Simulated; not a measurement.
Reaction: C2H3F (fluoroethene, SMILES C=CF) → C2H2F (SMILES FC=[CH], doublet) + H (doublet) (the C-H bond breaks)
Each species at its own B3LYP-D3(BJ)/def2-TZVP minimum.

Wanted: bond dissociation energy (0 K, harmonic B3LYP-D3(BJ) zero-point energies), in kcal/mol. Open shells are spin-unrestricted; no spin-orbit coupling. CBS(X,Y): correlation extrapolated as X^-3, Hartree-Fock from the larger set (Q,5: extrapolated as (X+1)exp(-9√X)). A bracket is a step between two methods taken in the basis named. The functionals are non-relativistic, so their misses hold any scalar relativity. 'core' is core correlation in cc-pwCVTZ, 'X2C' scalar relativity in cc-pVTZ-DK, both at CCSD(T). For partners of very few electrons the exact lower level stands in for a higher one. The UHF reference of C2H2F ([CH]=CF, doublet) is spin-contaminated (<S^2> up to 0.18 over the pure value in the sets run).

CCSD(T)/CBS(cc-pVQZ,cc-pV5Z) + [CCSDT(Q) - CCSD(T)]/cc-pVDZ + core + X2C gives 113.4 kcal/mol.

### Question
What does PBE/def2-TZVPD give here, and how do the other levels compare?

### Answer
PBE gives 109.0 kcal/mol, 4.4 kcal/mol below it. Differences of the others: r2SCAN/def2-TZVPD -5.6; PBE0/def2-TZVPD -4.1; wB97M-V/def2-TZVPD -0.3; CCSD(T)/CBS(cc-pVQZ,cc-pV5Z) + core + X2C 0.3 kcal/mol. Nearer than PBE: PBE0/def2-TZVPD, wB97M-V/def2-TZVPD, CCSD(T)/CBS(cc-pVQZ,cc-pV5Z) + core + X2C.
